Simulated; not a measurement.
The first iterations of a band of BH$_{4}$N (6 atoms, charge 0, multiplicity 1).

Theory: RKS PBE-D4/def2-TZVP.

```yaml
movable_images: 7
climbing_image: yes
spring: 5.0 eV/Å²
optimiser: quadratic models (default)
start_path: through a guess of the saddle point
force_threshold: 0.05 eV/Å
iteration_limit: 60
end_points: relaxed
```

First end point:

```xyz
6
Properties=species:S:1:pos:R:3
B 0.433 0.016 0.107
N 0.724 -0.016 1.469
H 0.019 -0.138 2.189
H 1.663 0.080 1.843
H 1.334 0.164 -0.675
H -0.710 -0.105 -0.245
```

Last end point:

```xyz
6
Properties=species:S:1:pos:R:3
B -0.158 -0.268 -0.221
N 0.972 -0.044 0.975
H 0.671 -0.751 1.667
H 1.094 0.863 1.478
H 1.886 -0.362 0.649
H -1.001 0.562 0.139
```

| iteration | highest image above the first end (eV) | largest band force component (eV/Å) |
| --- | --- | --- |
| 1 | 7.410 | 10.057 |
| 2 | 5.581 | 5.474 |
| 3 | 5.035 | 5.663 |
| 4 | 4.838 | 1.180 |
| 5 | 5.131 | 1.825 |

Problem. Does the band converge within its limit, and where does its top end?

Solution. It converged. It ended after 16 iterations with the highest image 4.648 eV above the first end. Beside the main top the profile has a ripple of under 15 meV (maxima at images 4, 6), which may be a very shallow well or noise. Neighbouring images differ by up to 2.1 eV, so the band resolves the path poorly. A vibrational analysis at the climbing image gives one clearly imaginary mode, 1199i cm⁻¹: a first-order saddle point. The orbitals stay closed-shell, which can raise the energy where a bond breaks towards radicals; this wasn't checked here.

The run took 77 s on 2 threads of Arm Neoverse V1, with other jobs on the host, peak memory 0.11 GiB.
